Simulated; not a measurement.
Related cells compared by their volume per atom.

Cell A: MoTe (rock salt, Fm-3m), 2 atoms in the cell; this is a structure built by hand that this text hasn't matched to a measured one; metallic (partly filled levels) with PBE; spin state with PBE: run without spin, k-point mesh 10×10×10 on the run's own vectors.
```xyz
2
Lattice="0.0000 2.7850 2.7850 2.7850 0.0000 2.7850 2.7850 2.7850 0.0000" Properties=species:S:1:pos:R:3 pbc="T T T"
Mo     0.0000     0.0000     0.0000
Te     2.7850     2.7850     2.7850
```

Cell B: MoTe (CsCl type, Pm-3m), 2 atoms in the cell; this is a structure built by hand that this text hasn't matched to a measured one; metallic (partly filled levels) with PBE; spin state with PBE: run without spin, k-point mesh 10×10×10 on the run's own vectors.
```xyz
2
Lattice="3.3370 0.0000 0.0000 0.0000 3.3370 0.0000 0.0000 0.0000 3.3370" Properties=species:S:1:pos:R:3 pbc="T T T"
Mo     0.0000     0.0000     0.0000
Te     1.6685     1.6685     1.6685
```

Cell C: MoTe (Cmcm), 4 atoms in the cell; this is a structure built by hand that this text hasn't matched to a measured one; metallic (partly filled levels) with PBE; spin state with PBE: run without spin, k-point mesh 10×8×10 on the run's own vectors.
```yaml
crystal:
  lattice:
    - [3.58353, 0.00000, 0.00000]
    - [0.00000, 0.00000, -4.48881]
    - [-1.79177, 5.07588, 0.00000]
  atoms:
    - { symbol: Te, position: [0.35565, 0.75000, 0.71130] }
    - { symbol: Mo, position: [0.07369, 0.75000, 0.14738] }
    - { symbol: Te, position: [0.64435, 0.25000, 0.28870] }
    - { symbol: Mo, position: [0.92631, 0.25000, 0.85262] }
```

Cell D: MoTe (CsCl type, Pm-3m), 4 atoms in the cell; this is a structure built by hand that this text hasn't matched to a measured one; metallic (partly filled levels) with PBE; spin state with PBE: run without spin, k-point mesh 10×8×8 on the run's own vectors.
```
MoTe
1.0
    0.00000    -3.33457     0.00000
   -4.71887     0.00000     0.00000
    0.00000     0.00000    -4.71876
Mo Te
2 2
Direct
  0.00000   0.75000   0.25000
  0.00000   0.25000   0.75000
  0.50000   0.75000   0.75000
  0.50000   0.25000   0.25000
```

Plane-wave PAW calculations with the program, its default PAW set. Each column's cells are at rest at that level. Cells are local rest points, mostly with their start's symmetry. No Hubbard U is applied. The meshes named are those of the closing points.

Values (Å³):

| cell | PBE | r2SCAN (own geometry) |
|---|---|---|
| A | 21.60 | 21.40 |
| B | 18.58 | 18.34 |
| C | 20.41 | 20.48 |
| D | 18.56 | 18.32 |

B and D are the same CsCl-type structure, in a 2-atom and a 4-atom cell; the small difference between their values is numerical (k-point mesh and relaxation). With both functionals the value is lowest for this structure and highest for A.
